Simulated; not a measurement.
Relaxing HfZn

Method: DFT PBE, scalar-relativistic, plane waves, PAW. Cutoff 420 eV, Γ-centred k mesh, Gaussian smearing, no spin polarisation in the final step.

HfZn was placed on the rock salt structure type (Fm-3m, No. 225), with Hf in place of Na, Zn in place of Cl, at a guessed volume.

```yaml
crystal:
  lattice:
    - [0.00000, 2.60702, 2.60702]
    - [2.60702, 0.00000, 2.60702]
    - [2.60702, 2.60702, 0.00000]
  atoms:
    - { symbol: Hf, position: [0.00000, 0.00000, 0.00000] }
    - { symbol: Zn, position: [0.50000, 0.50000, 0.50000] }
```

Cell and atoms relax at zero pressure; the relaxation can't lower the symmetry of the start. After a coarse first stage the cell is made exact in the group found at 0.06 Å.

The zero of energy is the elements' standard structures at the same level; no fitted shifts are applied.

Question: Which crystal results?

Answer: It keeps Fm-3m (No. 225). The result has the rock salt structure. Conventional cell: a = 5.434 Å. Hf is coordinated by 6 Zn at 2.72 Å; Zn is coordinated by 6 Hf at 2.72 Å.

```
Hf Zn
1.0
     0.00000    2.71679    2.71679
     2.71679    0.00000    2.71679
     2.71679    2.71679    0.00000
Hf Zn
1 1
Direct
  0.00000 0.00000 0.00000
  0.50000 0.50000 0.50000
```

Question: What are its volume, energy, density and gap?

Answer: The volume per atom is 20.05 Å³ and the density is 10.10 g/cm³. The energy over the elements is 0.28 eV/atom. The gap on the 18×18×18 mesh is 0 eV (a metal).

The final run used a 18×18×18 mesh on its 2-atom cell and 0.10 eV smearing. The k mesh leaves about 4 meV/atom of noise in metals. Spin–orbit coupling is left out. Symmetry constrained the relaxation, so the result can be a saddle point.

Cost: 3 runs of about 0.89 core-minutes in all, on Arm Neoverse V1 (shared hosts).